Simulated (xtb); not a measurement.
xtb was given this input for phenol in a quintet state (four unpaired electrons), a highly excited state and not the singlet ground state, at a fixed geometry that isn't relaxed for the quintet:
```
$ xtb mol.xyz --gfn 2 --chrg 0 --uhf 4 --json

# file mol.xyz
13

O      2.25929320    -0.29892068    -0.28712446
C      0.92244864    -0.11050524    -0.11205138
C      0.05727731    -1.12549274    -0.50891663
C     -1.30520280    -0.96955503    -0.34668122
C     -1.81889765     0.19127970     0.20900119
C     -0.95832694     1.20012836     0.60342332
C      0.40838273     1.05388413     0.44525121
H      2.74204289     0.47491188     0.02742443
H      0.47387468    -2.02215763    -0.93948404
H     -1.97160197    -1.76074735    -0.65658382
H     -2.88462060     0.30834032     0.33369615
H     -1.34920352     2.10862118     1.03755651
H      1.08107514     1.84396194     0.75422755
```

Task: What does this run give for the partial charges in atom order, dipole moment, total energy?

Result: 
| Property | Result |
|---|---|
| partial charges in atom order | O1 -0.35, C2 0.11, C3 -0.04, C4 -0.04, C5 -0.05, C6 -0.04, C7 -0.05, H8 0.31, H9 0.05, H10 0.03, H11 0.03, H12 0.03, H13 0.02 |
| dipole moment | 1.76 D |
| total energy | -19.599135 Ha |
